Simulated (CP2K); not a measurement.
# B3LYP/TZVP-MOLOPT-PBE0-GTH (core potential, admm exchange DEFAULT, admm type ADMMS, ngrids 5) run of C2F4 (tetrafluoroethylene)

Aim: the energy difference between two shapes of C2F4 (tetrafluoroethylene) at B3LYP/TZVP-MOLOPT-PBE0-GTH (core potential, admm exchange DEFAULT, admm type ADMMS, ngrids 5), from 2 runs. 

The results are computed with CP2K 2026.2.

### Step 1. The molecule

The species is C2F4 (6 atoms), meant as a singlet with charge 0. SMILES: `FC(F)=C(F)F`. Geometry: relaxed at PBE0-D4/def2-TZVP.

Bond lengths: F1–C2 1.310 Å, C2–F3 1.310 Å, C2–C4 1.320 Å, C4–F5 1.310 Å, C4–F6 1.310 Å. Angles: F1–C2–F3 113.3°, F1–C2–C4 123.4°, F3–C2–C4 123.4°, C2–C4–F5 123.4°, C2–C4–F6 123.4°, F5–C4–F6 113.3°.

### Step 2. Energy and one-electron properties at B3LYP/TZVP-MOLOPT-PBE0-GTH (core potential, admm exchange DEFAULT, admm type ADMMS, ngrids 5)

File gas.inp:

```
&FORCE_EVAL
   METHOD QS
   &DFT
      BASIS_SET_FILE_NAME BASIS_MOLOPT_UZH
      BASIS_SET_FILE_NAME BASIS_ADMM_UZH
      POTENTIAL_FILE_NAME POTENTIAL_UZH
      &QS
         METHOD GAPW
         EPS_DEFAULT 1.0E-10
      &END QS
      &MGRID
         CUTOFF 320
         REL_CUTOFF 50
         NGRIDS 5
      &END MGRID
      &POISSON
         PERIODIC NONE
         POISSON_SOLVER WAVELET
      &END POISSON
      &SCF
         SCF_GUESS ATOMIC
         EPS_SCF 5.0E-07
         MAX_SCF 100
         ADDED_MOS 5
         &DIAGONALIZATION
            ALGORITHM STANDARD
         &END DIAGONALIZATION
         &MIXING
            METHOD DIRECT_P_MIXING
            ALPHA 0.4
         &END MIXING
      &END SCF
      &XC
         &XC_FUNCTIONAL
            &HYB_GGA_XC_B3LYP
            &END HYB_GGA_XC_B3LYP
         &END XC_FUNCTIONAL
         &HF
            FRACTION 0.2
            &SCREENING
               EPS_SCHWARZ 1.0E-09
            &END SCREENING
            &MEMORY
               MAX_MEMORY 1050
            &END MEMORY
         &END HF
      &END XC
      &AUXILIARY_DENSITY_MATRIX_METHOD
         ADMM_TYPE ADMMS
         EXCH_CORRECTION_FUNC DEFAULT
      &END AUXILIARY_DENSITY_MATRIX_METHOD
      &LOCALIZE
         METHOD JACOBI
         OPERATOR BERRY
         EPS_LOCALIZATION 1.0E-5
         &PRINT
            &WANNIER_CENTERS
               IONS+CENTERS T
               FILENAME =centres.xyz
            &END WANNIER_CENTERS
            &WANNIER_SPREADS
               FILENAME =spreads.txt
            &END WANNIER_SPREADS
         &END PRINT
      &END LOCALIZE
      &PRINT
         &MOMENTS
            PERIODIC F
            REFERENCE COM
            MAX_MOMENT 1
         &END MOMENTS
         &MO ON
            ENERGIES T
            OCCUPATION_NUMBERS T
            NDIGITS 6
            &EACH
               QS_SCF 0
            &END EACH
            ADD_LAST NUMERIC
         &END MO
         &HIRSHFELD OFF
         &END HIRSHFELD
         &E_DENSITY_CUBE
            STRIDE 2 2 2
         &END E_DENSITY_CUBE
         &ELF_CUBE
            STRIDE 2 2 2
         &END ELF_CUBE
         &V_HARTREE_CUBE
            STRIDE 2 2 2
         &END V_HARTREE_CUBE
         &OVERLAP_CONDITION ON
         &END OVERLAP_CONDITION
         &KINETIC_ENERGY ON
         &END KINETIC_ENERGY
      &END PRINT
   &END DFT
   &SUBSYS
      &CELL
         ABC 10 10 10
         PERIODIC NONE
      &END CELL
      &COORD
         UNIT bohr
         F      2.2094678    -2.1438943    -1.3379261
         C      0.3826695    -1.2098027     0.0485660
         F     -0.6377826    -2.8735175     1.5728191
         C     -0.3560244     1.1693625    -0.0776677
         F      0.6642387     2.8332664    -1.6017319
         F     -2.1830116     2.1034541     1.3088243
      &END COORD
      &TOPOLOGY
         &CENTER_COORDINATES
         &END CENTER_COORDINATES
      &END TOPOLOGY
      &KIND F
         BASIS_SET ORB TZVP-MOLOPT-PBE0-GTH-q7
         BASIS_SET AUX_FIT admm-dz-q7
         POTENTIAL GTH-PBE0-q7
      &END KIND
      &KIND C
         BASIS_SET ORB TZVP-MOLOPT-PBE0-GTH-q4
         BASIS_SET AUX_FIT admm-dz-q4
         POTENTIAL GTH-PBE0-q4
      &END KIND
   &END SUBSYS
   &PRINT
      &FORCES ON
      &END FORCES
   &END PRINT
&END FORCE_EVAL
&GLOBAL
   PROJECT_NAME gas
   RUN_TYPE ENERGY_FORCE
   PRINT_LEVEL MEDIUM
&END GLOBAL
```

Launch:

```sh
OMP_NUM_THREADS=1 cp2k.psmp -i gas.inp -o gas.out
```

Log:

```text
CP2K| version string:                                       CP2K version 2026.2
[...]
 GLOBAL| Method name                                                        CP2K
[...]
 GLOBAL| Run type                                                   ENERGY_FORCE
[...]
 DFT| Spin restricted Kohn-Sham (RKS) calculation                            RKS
 DFT| Multiplicity                                                             1
[...]
 DFT| Charge                                                                   0
[...]
 FUNCTIONAL| HYB_GGA_XC_B3LYP:
[...]
 QS| Method:                                                                GAPW
[...]
 QS| Density cutoff [a.u.]:                                                160.0
[...]
 QS| Relative density cutoff [a.u.]:                                        25.0
[...]
                             - Atoms:                                          6
[...]
                             - Spherical basis functions:                    102
[...]
 Number of electrons:                                                         36
[...]
     1 P_Mix/Diag. 0.40E+00    1.9     1.49584346      -105.0996385738 -1.05E+02
[...]
    16 DIIS/Diag.  0.15E-05    1.3     0.00000050      -108.1783515928 -4.46E-11
  *** SCF run converged in    16 steps ***
[...]
  Overlap energy of the core charge distribution:               0.00000141045208
  Self energy of the core charge distribution:               -288.91739457070707
  Core Hamiltonian energy:                                     81.07909257497295
  Hartree energy:                                              65.28166327127593
  Exchange-correlation energy:                                -13.05973990107698
  Hartree-Fock Exchange energy:                                -4.04357275195754
[...]
                     Mulliken Population Analysis
 #  Atom  Element  Kind  Atomic population                           Net charge
       1     F        1          7.220331                             -0.220331
       2     C        2          3.559281                              0.440719
       3     F        1          7.220374                             -0.220374
       4     C        2          3.559285                              0.440715
       5     F        1          7.220351                             -0.220351
       6     F        1          7.220378                             -0.220378
 # Total charge                             36.000000                  0.000000
[...]
  Dipole moment [Debye]
    X=  0.4542164E-03 Y= -0.2179978E-03 Z= -0.3350778E-03  Total=      0.0006051
[...]
 *** WARNING in qs_scf_post_gpw.F:1989 :: ELF not implemented for GAPW ***
 *** calculations!                                                     ***
 ENERGY| Total FORCE_EVAL ( QS ) energy [hartree]           -108.178351592785248
 FORCES| Atomic forces [hartree/bohr]
 FORCES|   Atom     x               y               z               |f|
 FORCES|      1  2.58516369E-02 -1.32084591E-02 -1.96163673E-02   3.50367291E-02
 FORCES|      2 -8.06798155E-03  2.59844525E-02 -1.33746840E-03   2.72410154E-02
 FORCES|      3 -1.44318384E-02 -2.34946155E-02  2.15416359E-02   3.49902414E-02
 FORCES|      4  8.00403107E-03 -2.59589909E-02  1.38679818E-03   2.72003112E-02
 FORCES|      5  1.44515541E-02  2.35039421E-02 -2.15645784E-02   3.50187629E-02
 FORCES|      6 -2.58073008E-02  1.31734385E-02  1.95900983E-02   3.49761091E-02
 FORCES| Sum     1.01336650E-07 -2.32314387E-07  1.18192285E-07
 FORCES| Total atomic force                                       2.79657840E-07
[...]
```

It also wrote centres.xyz:

```text
24
 Particles+Wannier centers. Iteration:1_0
  F         6.1621999938        3.8761499812        4.2996499985
  C         5.1954999688        4.3704499666        5.0333500177
  F         4.6554999750        3.4900500129        5.8399500184
  C         4.8045999928        5.6294499660        4.9665500207
  F         5.3444999721        6.5099499871        4.1600499816
  F         3.8378000062        6.1237499514        5.7002499870
  X        -3.6325613652        3.9775790391        4.4294617882
  X        -4.7423541440       -3.2625865108        4.2734845466
  X         4.7680765544        3.5670717523       -3.9356598539
  X         3.8890901680       -3.6152022227       -4.3328327118
  X        -4.1769995800        4.0525758976        4.5536396648
  X        -4.8422787638       -3.7992333769        4.4430572755
  X         4.7423571237        3.2625609936       -4.2734402541
  X         4.8423205564        3.7991874940       -4.4430953793
  X         4.1770312961       -4.0526828615       -4.5537248182
  X        -3.8929892836        3.9851875163        4.0625351508
  X        -4.3975693112       -3.5521859318        4.1868170968
  X        -4.7680972732       -3.5670412989        3.9356630901
  X         4.3975752738        3.5521907630       -4.1868535376
  X         3.6325672512       -3.9776638866       -4.4295889556
  X         3.8929573208       -3.9853010003       -4.0626294683
  X        -4.7604246827       -4.9113391528       -4.7439736177
  X        -3.8890791156        3.6151065097        4.3327515666
  X         4.7605299847        4.9112482841        4.7438733134
```

It also wrote spreads.txt:

```text
18
1_0
     1      1.47826519      1.43696697
     2      1.41918650      1.38079499
     3      1.47717155      1.43609948
     4      1.42505112      1.38647947
     5      1.43866073      1.40060353
     6      1.43476808      1.39713011
     7      1.41918199      1.38079061
     8      1.43482665      1.39718600
     9      1.43877723      1.40071361
    10      1.42866799      1.39023835
    11      1.42976137      1.39111457
    12      1.47719075      1.43611799
    13      1.42978027      1.39113233
    14      1.47827468      1.43697608
    15      1.42865358      1.39022485
    16      2.55359573      2.43296821
    17      1.42506168      1.38648954
    18      2.55357363      2.43294837
 Total    28.1704487446   27.3049750567
```

Wall time 26 s (1 thread of AMD EPYC 9R45 (Zen 5), shared host); peak memory 0.74 GiB.

Atomic charges (e):

| atom | Mulliken |
| --- | --- |
| F1 | -0.220 |
| C2 | +0.441 |
| F3 | -0.220 |
| C4 | +0.441 |
| F5 | -0.220 |
| F6 | -0.220 |

### Step 3. The distorted shape, same level

File gas.inp:

```
&global
    project_name gas
    run_type ENERGY_FORCE
    print_level MEDIUM
&end
&force_eval
    method QS
    &dft
        basis_set_file_name BASIS_MOLOPT_UZH
        basis_set_file_name BASIS_ADMM_UZH
        potential_file_name POTENTIAL_UZH
        &qs
            method GAPW
            eps_default 1.0E-10
        &end
        &mgrid
            cutoff 320
            rel_cutoff 50
            ngrids 5
        &end
        &poisson
            periodic NONE
            poisson_solver WAVELET
        &end
        &scf
            scf_guess ATOMIC
            eps_scf 5.0E-07
            max_scf 100
            added_mos 5
            &diagonalization
                algorithm STANDARD
            &end
            &mixing
                method DIRECT_P_MIXING
                alpha 0.4
            &end
        &end
        &xc
            &xc_functional
                &hyb_gga_xc_b3lyp
                &end
            &end
            &hf
                fraction 0.2
                &screening
                    eps_schwarz 1.0E-09
                &end
                &memory
                    max_memory 1050
                &end
            &end
        &end
        &auxiliary_density_matrix_method
            admm_type ADMMS
            exch_correction_func DEFAULT
        &end
        &localize
            method JACOBI
            operator BERRY
            eps_localization 1.0E-5
            &print
                &wannier_centers
                    ions+centers T
                    filename =centres.xyz
                &end
                &wannier_spreads
                    filename =spreads.txt
                &end
            &end
        &end
        &print
            &moments
                periodic F
                reference COM
                max_moment 1
            &end
            &mo ON
                energies T
                occupation_numbers T
                ndigits 6
                &each
                    qs_scf 0
                &end
                add_last NUMERIC
            &end
            &hirshfeld OFF
            &end
            &e_density_cube
                stride 2 2 2
            &end
            &elf_cube
                stride 2 2 2
            &end
            &v_hartree_cube
                stride 2 2 2
            &end
            &overlap_condition ON
            &end
            &kinetic_energy ON
            &end
        &end
    &end
    &subsys
        &cell
            abc 9.9 9.9 9.9
            periodic NONE
        &end
        &coord
            UNIT bohr
            F      2.1676104    -2.0168556    -1.4850866
            C      0.2378296    -1.2294388     0.1394183
            F     -0.6229785    -2.9046565     1.7931762
            C     -0.2755070     1.1636801     0.1522080
            F      0.6599509     2.6574992    -1.7192161
            F     -2.3239379     2.1986567     1.3170012
        &end
        &topology
            &center_coordinates
            &end
        &end
        &kind F
            basis_set ORB TZVP-MOLOPT-PBE0-GTH-q7
            basis_set AUX_FIT admm-dz-q7
            potential GTH-PBE0-q7
        &end
        &kind C
            basis_set ORB TZVP-MOLOPT-PBE0-GTH-q4
            basis_set AUX_FIT admm-dz-q4
            potential GTH-PBE0-q4
        &end
    &end
    &print
        &forces ON
        &end
    &end
&end
```

Launch:

```sh
OMP_NUM_THREADS=1 cp2k.psmp -i gas.inp -o gas.out
```

Log:

```text
CP2K| version string:                                       CP2K version 2026.2
[...]
 GLOBAL| Method name                                                        CP2K
[...]
 GLOBAL| Run type                                                   ENERGY_FORCE
[...]
 DFT| Spin restricted Kohn-Sham (RKS) calculation                            RKS
 DFT| Multiplicity                                                             1
[...]
 DFT| Charge                                                                   0
[...]
 FUNCTIONAL| HYB_GGA_XC_B3LYP:
[...]
 QS| Method:                                                                GAPW
[...]
 QS| Density cutoff [a.u.]:                                                160.0
[...]
 QS| Relative density cutoff [a.u.]:                                        25.0
[...]
                             - Atoms:                                          6
[...]
                             - Spherical basis functions:                    102
[...]
 Number of electrons:                                                         36
[...]
     1 P_Mix/Diag. 0.40E+00    1.8     1.23709519      -105.3167256088 -1.05E+02
[...]
    17 DIIS/Diag.  0.30E-06    1.4     0.00000022      -108.1697910363 -6.82E-13
  *** SCF run converged in    17 steps ***
[...]
  Overlap energy of the core charge distribution:               0.00000237245893
  Self energy of the core charge distribution:               -288.91739457070707
  Core Hamiltonian energy:                                     80.67239340299297
  Hartree energy:                                              65.61335503705786
  Exchange-correlation energy:                                -13.03583398500338
  Hartree-Fock Exchange energy:                                -4.02095764036528
[...]
                     Mulliken Population Analysis
 #  Atom  Element  Kind  Atomic population                           Net charge
       1     F        1          7.244102                             -0.244102
       2     C        2          3.541990                              0.458010
       3     F        1          7.200951                             -0.200951
       4     C        2          3.561805                              0.438195
       5     F        1          7.222046                             -0.222046
       6     F        1          7.229107                             -0.229107
 # Total charge                             36.000000                 -0.000000
[...]
  Dipole moment [Debye]
    X= -0.1738064E+00 Y= -0.2317448E+00 Z=  0.4067550E+00  Total=      0.4993635
[...]
 *** WARNING in qs_scf_post_gpw.F:1989 :: ELF not implemented for GAPW ***
 *** calculations!                                                     ***
 ENERGY| Total FORCE_EVAL ( QS ) energy [hartree]           -108.169791036323844
 FORCES| Atomic forces [hartree/bohr]
 FORCES|   Atom     x               y               z               |f|
 FORCES|      1 -2.26406405E-02 -5.03221900E-03  2.29776103E-02   3.26480077E-02
 FORCES|      2  4.29252416E-02 -3.27031904E-02 -1.36941706E-02   5.56740993E-02
 FORCES|      3  2.65799670E-04 -1.09999979E-02 -8.73986184E-04   1.10378646E-02
 FORCES|      4 -3.41320791E-02  4.63349449E-02 -2.29921140E-02   6.19722780E-02
 FORCES|      5 -1.13339637E-03  3.81577441E-03  1.20436341E-02   1.26843937E-02
 FORCES|      6  1.46931586E-02 -1.43455318E-03  2.51020065E-03   1.49749110E-02
 FORCES| Sum    -2.19160187E-05 -1.92411109E-05 -2.88256626E-05
 FORCES| Total atomic force                                       4.10055003E-05
[...]
```

It also wrote spreads.txt:

```text
18
1_0
     1      1.47716750      1.43565955
     2      1.41791686      1.37946187
     3      1.41470069      1.37616324
     4      1.44183309      1.40176016
     5      1.53886030      1.49358306
     6      1.43212162      1.39215058
     7      1.43367800      1.39377910
     8      1.60421492      1.55559722
     9      1.53253130      1.48829241
    10      1.44659060      1.40637464
    11      1.48329072      1.44148401
    12      1.47136216      1.43081651
    13      1.47676970      1.43501065
    14      2.59210303      2.46290928
    15      1.48078443      1.43911831
    16      1.43050676      1.39109477
    17      1.43166076      1.39168505
    18      2.45557485      2.34011585
 Total    28.5616672748   27.6550562364
```

Wall time 27 s (1 thread of AMD EPYC 9R45 (Zen 5), shared host); peak memory 0.74 GiB.

Atomic charges (e):

| atom | Mulliken |
| --- | --- |
| F1 | -0.244 |
| C2 | +0.458 |
| F3 | -0.201 |
| C4 | +0.438 |
| F5 | -0.222 |
| F6 | -0.229 |

### Step 4. What came out

At B3LYP/TZVP-MOLOPT-PBE0-GTH (core potential, admm exchange DEFAULT, admm type ADMMS, ngrids 5):

| quantity | value |
| --- | --- |
| first shape: total energy | -108.17835 Eh |
| first shape: dipole moment | 0.00 D |
| first shape: HOMO energy | -7.40 eV |
| first shape: LUMO energy | 0.28 eV |
| first shape: HOMO–LUMO gap | 7.68 eV |
| first shape: largest force on an atom | 1.802 eV/Å |
| distorted shape: total energy | -108.16979 Eh |
| distorted shape: dipole moment | 0.50 D |
| distorted shape: HOMO energy | -8.04 eV |
| distorted shape: LUMO energy | -0.98 eV |
| distorted shape: HOMO–LUMO gap | 7.06 eV |
| distorted shape: largest force on an atom | 3.187 eV/Å |
| energy change with the atoms displaced | 0.233 eV |

With the atoms displaced the energy rises by 0.23 eV (5.4 kcal/mol). The first shape isn't relaxed at this level, so the change isn't measured from a minimum. The largest force (first shape) is 1.80 eV/Å: the shape isn't a stationary point for this species at this level.
